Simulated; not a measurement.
# H4N2Si: composite energy at a relaxed geometry in Python

A script is to give a composite energy at a relaxed geometry; the system is H4N2Si. SMILES: N[Si]N.

Computed with an electronic-structure code, driven from Python. The levels of theory stand in the script.

## Step 1: The system

Bond lengths: N1–Si2 1.628 Å, Si2–N3 1.664 Å, N1–H4 0.989 Å, N1–H5 1.010 Å, N3–H6 1.036 Å, N3–H7 1.066 Å. Angles: N1–Si2–N3 91.8°, Si2–N1–H4 113.0°, Si2–N1–H5 111.8°, H4–N1–H5 102.6°, Si2–N3–H6 109.9°, Si2–N3–H7 112.4°, H6–N3–H7 102.9°.

The script holds or builds the structure itself.

## Step 2: The script

Input file h4n2si.py:

```python
# -*- coding: utf-8 -*-
"""A composite energy for H4N2Si: DFT geometry, MP2 basis limit, coupled-cluster correction."""

import itertools
import logging
import sys

import dft as az
from ase.data import atomic_numbers, covalent_radii
import numpy as np

logging.basicConfig(stream=sys.stdout, format="%(levelname)s %(message)s")
logger = logging.getLogger("h4n2si")
logger.setLevel(logging.INFO)

GEOMETRY = """
N    -0.97570    0.41780   -0.50390
Si   -0.19700   -1.00880   -0.41070
N     0.99830   -0.35360    0.54370
H    -1.93250    0.32100   -0.73550
H    -1.01180    0.88460    0.39110
H     1.27060    0.57640    0.17830
H     1.90940   -0.90540    0.49130
"""

h4n2si = az.Crystal.molecule()
for line in GEOMETRY.strip().splitlines():
    symbol, *xyz = line.split()
    h4n2si = h4n2si.atom(symbol, [float(v) for v in xyz])

calc = (
    h4n2si.calculation()
    .basis(gaussian="def2-SVP")
    .functional("pbe0")
    .scf(lower_state_search="standard")
)
symbols = [site.symbol for site in h4n2si.cartesian_sites]
start = np.array([site.position_ang for site in h4n2si.cartesian_sites], dtype=float)
report = calc.relax(force_tolerance=0.01, max_steps=100).run().report
end = np.array(report["positions_ang"])
# pairs closer than 1.2 times the sum of covalent radii, before or after
radius = [covalent_radii[atomic_numbers[s]] for s in symbols]
span = lambda where, i, j: np.linalg.norm(where[i] - where[j])
bonded = [(i, j) for i, j in itertools.combinations(range(len(symbols)), 2) if min(span(start, i, j), span(end, i, j)) < 1.2 * (radius[i] + radius[j])]
logger.info("pair        before    after (A)")
for i, j in bonded:
    print(f"{symbols[i]}{i}-{symbols[j]}{j}".ljust(10), f"{span(start, i, j):8.4f} {span(end, i, j):8.4f}")

minimum = az.Crystal.molecule()
for symbol, place in zip(symbols, end):
    minimum = minimum.atom(symbol, place.tolist())
at_minimum = minimum.calculation()
# MP2 extrapolated to the basis limit, plus the small-basis difference CCSD(T) - MP2
level = lambda method, basis: at_minimum.basis(gaussian=basis).correlation(method).run().report
small, large, cluster = level("mp2", "cc-pVDZ"), level("mp2", "cc-pVTZ"), level("ccsd_t", "cc-pVDZ")
corr = lambda each: (each["free_energy_ev"] - each["reference_energy_ev"]) / 27.211386246
mp2_limit = (27 * corr(large) - 8 * corr(small)) / 19
pieces = {"HF / cc-pVTZ": large["reference_energy_ev"] / 27.211386246, "MP2 correlation, DZ-TZ limit": mp2_limit, "CCSD(T) - MP2 / cc-pVDZ": corr(cluster) - corr(small)}
for name, value in pieces.items():
    logger.info(f"{name:32s} {value:14.6f} Ha")
logger.info(f"{'sum':32s} {sum(pieces.values()):14.6f} Ha")
print("T1 diagnostic", round(cluster["correlation"]["coupled_cluster"]["t1_diagnostic"], 4))
```

## Step 3: The calls as engine input

The package turns the script's settings into the engine's input (first run):

```yaml
crystal:
  periodic: [false, false, false]
  atoms:
    - { symbol: "N", position_ang: [-0.9757, 0.4178, -0.5039] }
    - { symbol: Si, position_ang: [-0.197, -1.0088, -0.4107] }
    - { symbol: "N", position_ang: [0.9983, -0.3536, 0.5437] }
    - { symbol: H, position_ang: [-1.9325, 0.321, -0.7355] }
    - { symbol: H, position_ang: [-1.0118, 0.8846, 0.3911] }
    - { symbol: H, position_ang: [1.2706, 0.5764, 0.1783] }
    - { symbol: H, position_ang: [1.9094, -0.9054, 0.4913] }
basis:
  gaussian:
    orbitals: def2-SVP
hamiltonian:
  xc: pbe0
scf:
  lower_state_search: standard
relax:
  f_tol: 0.01
  max_steps: 100
```

## Step 4: Running it

Started as:

```bash
$ python h4n2si.py
```

Output:

```text
INFO pair        before    after (A)
N0-Si1       1.6280   1.7282
N0-H3        0.9892   1.0133
N0-H4        1.0101   1.0161
Si1-N2       1.6640   1.7282
N2-H5        1.0356   1.0161
N2-H6        1.0665   1.0133
INFO HF / cc-pVTZ                        -400.253849 Ha
INFO MP2 correlation, DZ-TZ limit          -0.581398 Ha
INFO CCSD(T) - MP2 / cc-pVDZ               -0.045239 Ha
INFO sum                                 -400.880487 Ha
T1 diagnostic 0.0145
```

Run time: 21 s. Hardware: 1 thread of Arm Neoverse V2, shared host; peak memory 0.3 GiB.

## Step 5: Path of the relaxation of run 0

The steps of the relaxation:

| step | energy from step 1 (eV) | largest force component (eV/Å) |
| --- | --- | --- |
| 1 | 0.0000 | 4.9389 |
| 2 | -0.6448 | 1.9000 |
| 3 | -0.8056 | 0.7593 |
| 4 | -0.8908 | 0.8656 |
| 5 | -0.9753 | 0.1780 |
| 6 | -0.9517 | 0.4068 |
| 7 | -0.9875 | 0.1199 |
| 8 | -0.9918 | 0.0157 |
| 9 | -0.9919 | 0.0423 |
| 10 | -0.9920 | 0.0037 |

Step 1 is the start. Step 6 was tried and not accepted.

Before: Bond lengths: N1–Si2 1.628 Å, Si2–N3 1.664 Å, N1–H4 0.989 Å, N1–H5 1.010 Å, N3–H6 1.036 Å, N3–H7 1.066 Å. Angles: N1–Si2–N3 91.8°, Si2–N1–H4 113.0°, Si2–N1–H5 111.8°, H4–N1–H5 102.6°, Si2–N3–H6 109.9°, Si2–N3–H7 112.4°, H6–N3–H7 102.9°.

After: Bond lengths: N1–Si2 1.728 Å, Si2–N3 1.728 Å, N1–H4 1.013 Å, N1–H5 1.016 Å, N3–H6 1.016 Å, N3–H7 1.013 Å. Angles: N1–Si2–N3 100.1°, Si2–N1–H4 120.3°, Si2–N1–H5 128.1°, H4–N1–H5 111.6°, Si2–N3–H6 128.1°, Si2–N3–H7 120.3°, H6–N3–H7 111.6°.

Run 0 is this relaxation; the runs after it count from 1.

## Step 6: The runs side by side

From the records of these 3 runs:

```tsv
run	basis	method	energy (eV)	iterations in all	CPU time (s)
1	cc-pVDZ	mp2	-10901.4558	11	0.45
2	cc-pVTZ	mp2	-10906.0551	12	1.9
3	cc-pVDZ	ccsd_t	-10902.6868	17	1.6
```

## Step 7: Outcome

```
     quantity   value
T1 diagnostic  0.0145
runs compared       3
```

In words: All 3 runs converged (11 to 17 cycles). A T1 diagnostic under about 0.02 supports a single-reference treatment, as here. Run 0: The relaxation took 8 moves; the largest shift is 0.520 Å, of atom 6 (H). The sum leaves out core correlation, relativity, the Hartree-Fock basis error and zero-point energy; a DZ-TZ extrapolation is rough. Inner cores stay frozen, so this is valence correlation. For Al to Cl the sets with a tight d function, cc-pV(X+d)Z, are usual. An extrapolation from small basis sets is rough.
